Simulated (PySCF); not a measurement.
# C4H8O (cyclobutanol) at 6 levels

Aim: a comparison of 6 runs (HF/STO-3G, HF/3-21G, B2PLYP/6-31G*, B3LYP/6-31G*, wB97M-V/6-31G*, SCS-MP2/6-31G*) of C4H8O (cyclobutanol). Input form: a Python script.

The calculation is run with PySCF 2.14.0.

2 further runs of the same task are left out: 2 set aside as unsound or not needed.

### 1 The structure to begin with

C4H8O: 13 atoms, total charge 0, spin state singlet. As SMILES, `OC1CCC1`. The coordinates come from a GFN2-xTB relaxation. This is one conformer, not always the lowest.

Bond lengths: O1–C2 1.402 Å, C2–C3 1.536 Å, C3–C4 1.536 Å, C2–C5 1.544 Å, C4–C5 1.536 Å, O1–H6 0.963 Å, C2–H7 1.099 Å, C3–H8 1.087 Å, C3–H9 1.087 Å, C4–H10 1.088 Å, C4–H11 1.087 Å, C5–H12 1.088 Å, C5–H13 1.088 Å. Some angles: O1–C2–C3 113.5°, O1–C2–C5 117.3°, C3–C2–C5 89.2°, C2–C3–C4 89.4°, C3–C4–C5 89.5°, C2–C5–C4 89.1°, O1–C2–H7 110.5°, C3–C2–H7 112.6°, C5–C2–H7 112.2°, C2–O1–H6 109.1°.

### 2 A single-point energy at HF/STO-3G (run 1)

The input, geometry.xyz:

```xyz
13
C4H8O
O     -1.517960     0.157380     1.346520
C     -0.224180     0.240670     0.812400
C      0.290460    -1.089750     0.243140
C      0.734140    -0.354620    -1.030540
C     -0.074730     0.874030    -0.587590
H     -1.839310     1.045520     1.531960
H      0.466440     0.682730     1.544250
H     -0.536440    -1.774050     0.073230
H      1.064470    -1.591590     0.817510
H      1.804920    -0.164280    -1.053140
H      0.434580    -0.808020    -1.971850
H      0.433170     1.835340    -0.632510
H     -1.035570     0.946640    -1.093380
```

The input, run.py:

```python
from pyscf import gto

mol = gto.Mole()
mol.atom = 'geometry.xyz'
mol.verbose = 4
mol.basis = 'sto-3g'
mol.spin = 0
mol.max_memory = 1860
mol.build()

mf = mol.RHF()
mf.conv_tol = 1e-10
mf.kernel()
if not mf.converged:
    mf = mf.newton().run(mf.mo_coeff, mf.mo_occ)

etot = mf.e_tot
print('Final energy', etot)
```

Started as:

```console
OMP_NUM_THREADS=1 python run.py
```

The log of the run:

```text
PySCF version 2.14.0

[... 65 lines left out ...]
converged SCF energy = -228.104259654377
Final energy -228.1042596543768
```

Wall time 1.3 s (1 thread of Intel Xeon at 2.70GHz, shared host); peak memory 0.12 GiB.

### 3 A single-point energy at HF/3-21G (run 2)

The input, calc.py:

```python
# OC1CCC1
from pyscf import gto

molecule = gto.Mole()
molecule.atom = '''
O   -1.517960   0.157380   1.346520
C   -0.224180   0.240670   0.812400
C    0.290460  -1.089750   0.243140
C    0.734140  -0.354620  -1.030540
C   -0.074730   0.874030  -0.587590
H   -1.839310   1.045520   1.531960
H    0.466440   0.682730   1.544250
H   -0.536440  -1.774050   0.073230
H    1.064470  -1.591590   0.817510
H    1.804920  -0.164280  -1.053140
H    0.434580  -0.808020  -1.971850
H    0.433170   1.835340  -0.632510
H   -1.035570   0.946640  -1.093380
'''
molecule.charge = 0
molecule.basis = '3-21g'
molecule.max_memory = 1860
molecule.verbose = 4
molecule.build()

calc0 = molecule.RHF()
calc0.conv_tol = 1e-10
calc0.kernel()
if not calc0.converged:
    calc0 = calc0.newton().run(calc0.mo_coeff, calc0.mo_occ)

e_tot = calc0.e_tot
print('E(%s) = %.9f' % ('HF', e_tot))
```

Started as:

```console
OMP_NUM_THREADS=1 python calc.py
```

The log of the run:

```text
PySCF version 2.14.0

[... 67 lines left out ...]
converged SCF energy = -229.663740046989
E(HF) = -229.663740047
```

It took 1.1 s on 1 thread of Intel Xeon at 2.70GHz, shared host; peak memory 0.13 GiB.

Runs 3 to 5 aren't shown in full; the table further down has their settings and results.

### 4 The energy at SCS-MP2/6-31G(d) (spherical functions) (run 6)

The input, calc.py:

```python
from pyscf import gto, scf, mp

mol = gto.M(
    atom='''
O   -1.517960   0.157380   1.346520
C   -0.224180   0.240670   0.812400
C    0.290460  -1.089750   0.243140
C    0.734140  -0.354620  -1.030540
C   -0.074730   0.874030  -0.587590
H   -1.839310   1.045520   1.531960
H    0.466440   0.682730   1.544250
H   -0.536440  -1.774050   0.073230
H    1.064470  -1.591590   0.817510
H    1.804920  -0.164280  -1.053140
H    0.434580  -0.808020  -1.971850
H    0.433170   1.835340  -0.632510
H   -1.035570   0.946640  -1.093380
''',
    max_memory=1860,
    spin=0,
    basis='6-31g*',
    charge=0,
    verbose=4,
)

myscf = scf.RHF(mol)
myscf.conv_tol = 1e-10
myscf.kernel()
if not myscf.converged:
    myscf = myscf.newton().run(myscf.mo_coeff, myscf.mo_occ)

pt = mp.MP2(myscf, frozen=5).run()
e_final = myscf.e_tot + 1.2 * pt.e_corr_os + pt.e_corr_ss / 3
print(f'total energy: {e_final:.8f} hartree')
```

Started as:

```console
OMP_NUM_THREADS=1 python calc.py
```

The log of the run:

```text
PySCF version 2.14.0

[... 67 lines left out ...]
converged SCF energy = -230.947298177167
[... 1 line left out ...]
******** <class 'pyscf.mp.mp2.RMP2'> ********
nocc = 15, nmo = 81
frozen orbitals 5
E(RMP2) = -231.636762210839  E_corr = -0.689464033672429
E(SCS-RMP2) = -231.625539799611  E_corr = -0.678241622443907
E_corr(same-spin) = -0.172056020726548
E_corr(oppo-spin) = -0.517408012945881
total energy: -231.62553980 hartree
```

Run time: 3.3 s. Hardware: 1 thread of Intel Xeon at 2.70GHz, shared host; peak memory 0.2 GiB.

### 5 The series

```
run                                 level  frozen core orbitals  integration grid  energy (Eh)  dipole moment (D) of the reference  HOMO energy (eV)  LUMO energy (eV)  wall time
  1                             HF/STO-3G                     –                 –  -228.104260                                1.36             -9.05             14.50      1.3 s
  2                              HF/3-21G                     –                 –  -229.663740                                1.82            -10.94              6.73      1.1 s
  3   B2PLYP/6-31G* (spherical functions)                     5                 5  -232.145861                                1.56             -8.65              3.75       26 s
  4    B3LYP/6-31G* (spherical functions)                     –                 5  -232.418141                                1.47             -6.83              2.13       30 s
  5  wB97M-V/6-31G* (spherical functions)                     –                 5  -232.308419                                1.49             -9.51              4.45    2.8 min
  6  SCS-MP2/6-31G* (spherical functions)                     5                 –  -231.625540                                1.67            -11.09              6.10      3.3 s
```

### 6 Outcome

| quantity | value |
| --- | --- |
| run 6: total energy | -231.62554 Eh |
| run 6: dipole moment (Hartree–Fock density) | 1.67 D |
| run 6: HOMO energy (Hartree–Fock orbitals) | -11.09 eV |
| run 6: LUMO energy (Hartree–Fock orbitals) | 6.10 eV |
| run 6: HOMO–LUMO gap (Hartree–Fock orbitals) | 17.19 eV |
| run 6: correlation energy (5 core orbitals frozen) | -678.2 mEh |

Over runs 1, 2, 3, 4, 5 the dipole moment (its size) runs from 1.36 D (HF/STO-3G) to 1.82 D (HF/3-21G). Over runs 1, 2, 3, 4, 5 the HOMO–LUMO gap runs from 8.96 eV (B3LYP/6-31G*) to 23.55 eV (HF/STO-3G). The two ends differ in method and basis. Totals of different functionals can't be ranked against each other. In run 1 the basis is minimal, so the values are rough. All runs together took 3.8 min, the longest 2.8 min.
